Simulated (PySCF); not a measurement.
**SClO2F (sulfuryl chloride fluoride) at BLYP/def2-SVP**

Aim: the vertical singlet–triplet gap of SClO2F (sulfuryl chloride fluoride) at BLYP/def2-SVP, from 2 runs. 

The calculation is run with PySCF 2.14.0.

2 further runs of the same task are left out: 2 set aside as unsound or not needed.

### Step 1. Starting point

SClO2F: 5 atoms, total charge 0, spin state singlet. As SMILES, `O=S(=O)(F)Cl`. The shape is that of a GFN2-xTB optimisation.

Bond lengths: O1–S2 1.409 Å, S2–O3 1.410 Å, S2–F4 1.624 Å, S2–Cl5 2.019 Å. Angles: O1–S2–O3 122.9°, O1–S2–F4 106.9°, O1–S2–Cl5 109.9°, O3–S2–F4 106.9°, O3–S2–Cl5 109.8°, F4–S2–Cl5 97.1°.

### Step 2. The energy at BLYP/def2-SVP

Contents of calc.py:

```python
# O=S(=O)(F)Cl
from pyscf import gto, dft

mol = gto.M(
    atom='''
O   -0.106320  -0.174430   1.511240
S    0.117000  -0.138330   0.120060
O    1.169750  -0.836360  -0.505500
F   -1.260200  -0.622100  -0.592560
Cl   0.079760   1.771230  -0.533250
''',
    max_memory=1860,
    verbose=3,
    basis='def2-svp',
    charge=0,
)

mf = dft.RKS(mol)
mf.xc = 'blyp'
mf.conv_tol = 1e-10
mf.grids.level = 5
mf.kernel()
if not mf.converged:
    mf = mf.newton().run(mf.mo_coeff, mf.mo_occ)

energy = mf.e_tot
print('Final energy', energy)
```

The run is started by

```bash
$ OMP_NUM_THREADS=1 python calc.py
```

Log:

```text
converged SCF energy = -1108.10414101729
Final energy -1108.104141017286
```

Run time: 17 s. Hardware: 1 thread of Arm Neoverse V1, shared host; peak memory 0.4 GiB.

### Step 3. The triplet at the same level

Contents of job.py:

```python
from pyscf import gto, dft

mol = gto.M(
    atom='''
O       -0.106320      -0.174430       1.511240
S        0.117000      -0.138330       0.120060
O        1.169750      -0.836360      -0.505500
F       -1.260200      -0.622100      -0.592560
Cl       0.079760       1.771230      -0.533250
''',
    verbose=3,
    spin=2,
    basis='def2-svp',
    max_memory=1860,
)

mf = dft.UKS(mol, xc='blyp')
mf.conv_tol = 1e-10
mf.grids.level = 5
mf.kernel()
if not mf.converged:
    mf = mf.newton().run(mf.mo_coeff, mf.mo_occ)

e_final = mf.e_tot
print('E = %.10f Eh' % e_final)
```

The run is started by

```bash
$ OMP_NUM_THREADS=1 python job.py
```

Log:

```text
WARN: HOMO -0.101403153865336 >= LUMO -0.33459159196541

WARN: HOMO -0.0739669040499744 >= LUMO -0.0861653676972081

WARN: HOMO -0.0761014413833538 >= LUMO -0.271262925143298

WARN: HOMO -0.0932590942241172 >= LUMO -0.263830251383473

WARN: HOMO -0.110118666310963 >= LUMO -0.287938132881424

WARN: HOMO -0.105345817499259 >= LUMO -0.28822819400149

WARN: HOMO -0.10167733471681 >= LUMO -0.287331052307931

WARN: HOMO -0.105100569573256 >= LUMO -0.289678010922943

WARN: HOMO -0.105483601741928 >= LUMO -0.289995041742347

WARN: HOMO -0.104644763963458 >= LUMO -0.289161382630362

WARN: HOMO -0.10465306517027 >= LUMO -0.289140950967548

WARN: HOMO -0.104700993420769 >= LUMO -0.28917817507507

WARN: HOMO -0.104698929069569 >= LUMO -0.289177254075236

WARN: HOMO -0.104700670300781 >= LUMO -0.289176795027178

WARN: HOMO -0.104701002262834 >= LUMO -0.289178857235256

WARN: HOMO -0.104700833037089 >= LUMO -0.289178326486228

WARN: HOMO -0.104701026699751 >= LUMO -0.289178496940293

converged SCF energy = -1107.91978073639  <S^2> = 2.0025829  2S+1 = 3.0017214
E = -1107.9197807364 Eh
```

Run time: 35 s. Hardware: 1 thread of Arm Neoverse V1, shared host; peak memory 0.43 GiB.

### Step 4. What came out

Level: BLYP/def2-SVP.

| quantity | value |
| --- | --- |
| singlet: total energy | -1108.10414 Eh |
| singlet: dipole moment | 1.31 D |
| singlet: HOMO energy | -8.05 eV |
| singlet: LUMO energy | -3.04 eV |
| singlet: HOMO–LUMO gap | 5.01 eV |
| triplet: total energy | -1107.91978 Eh |
| triplet: dipole moment | 1.12 D |
| triplet: HOMO energy (highest over α and β) | -2.85 eV |
| triplet: ⟨S²⟩ | 2.003 |
| vertical energy of the triplet above the singlet | 5.017 eV |

In words: At this shape the triplet lies 5.02 eV (116 kcal/mol) above the singlet. Mulliken charges (triplet) run from -0.29 on F4 to +0.80 on S2.
